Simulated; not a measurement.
## A rate constant, worked out

An elementary step of SiNH5S, closed shell (SiNH₅S ([NH2][SiH2][SH]) → SiH₂S ([SiH2][S]) + NH₃ (still joined by a long Si–N bond); Si–N, S–H broken or loosened, N–H formed or tightened). The start structure is the reactant molecule, and the electronic barrier above it is 1.250 eV by CCSD(T) at an estimated basis limit (MP2 extrapolated from triple and quadruple zeta, plus CCSD(T) − MP2 in triple zeta). Program: an electronic-structure code. Basis: def2-TZVPP and def2-QZVPP. Cores are frozen in the correlated methods. Extrapolation: Hartree–Fock as exp(−7.88 √X), correlation as X^−2.97. Harmonic wavenumbers at PBE0-D4/def2-TZVP, in cm⁻¹:

Start: 140, 240, 259, 404, 485, 499, 672, 801, 862, 900, 913, 929, 1583, 2236, 2248, 2709, 3603, 3697.

Saddle: 1363i, 213, 420, 531, 608, 627, 697, 792, 869, 878, 984, 1188, 1514, 1619, 2216, 2218, 3520, 3624.

(1) Work out the transition-state-theory rate constant at 400 K from these numbers alone (harmonic vibrations; rotation, path degeneracy and anharmonicity left out), and the Wigner tunnelling factor. Use 1 cm⁻¹ = 1.2398 × 10⁻⁴ eV and k_B = 8.617 × 10⁻⁵ eV/K.

The T1 diagnostic stays at or below 0.012.

Results:

(1) Zero-point energies, half the sums: start 23180/2 cm⁻¹ = 1.4370 eV; saddle, real modes only, 22518/2 cm⁻¹ = 1.3959 eV.
Barrier with zero-point energy: 1.250 + 1.3959 − 1.4370 = 1.2089 eV.
k_BT = 0.03447 eV, so the barrier is 35.07 k_BT.
Vibrational partition functions from the zero-point level, ln q = −Σ ln(1 − exp(−hν/k_BT)): start 2.931, saddle 1.549.
k = (k_BT/h) exp(ln q‡ − ln q) exp(−E0/k_BT), with log₁₀(k_BT/h in s⁻¹) = 12.92: log₁₀ k = 12.92 + (-1.382 − 35.07)/2.3026 = -2.91, so k ≈ 1 × 10^(-3) s⁻¹.
Wigner factor: 1 + (hν‡/k_BT)²/24 = 1 + (4.90)²/24 = 2.00, too large for this simple formula to be trusted. A change of 1 kcal/mol (0.043 eV) in the barrier would change k by a factor of 3.5 at this temperature.

Labels in which every atom is bracketed show which atoms are joined, not bond orders.

For scale, one of the runs: CCSD(T)/def2-TZVPP, 185 basis functions (an equivalent command: `dft run in.yaml --threads 2`). Hardware: 2 CPU threads, shared host. Wall time 33 s; peak host memory 1.7 GiB.
